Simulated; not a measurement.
The cluster Mg2Al. Charge 0, multiplicity 2. Geometry relaxed at r2SCAN-D4/def2-TZVP.

```xyz
3

Al   -0.4457   -1.1191    0.8979
Mg    1.6978    0.1830   -0.1861
Mg   -1.2521    0.9361   -0.7118
```

The structure comes from a short search, and lower isomers may exist.

Q: Estimate the harmonic wavenumbers at UKS r2SCAN-D4/def2-TZVP (unscaled). Is this a minimum?

A: 165, 247, 270 cm⁻¹. Yes, no mode is imaginary beyond noise. Zero-point energy 4.1 kJ/mol. Run time 17 s (4 threads of AMD EPYC 7B13 on a shared host).
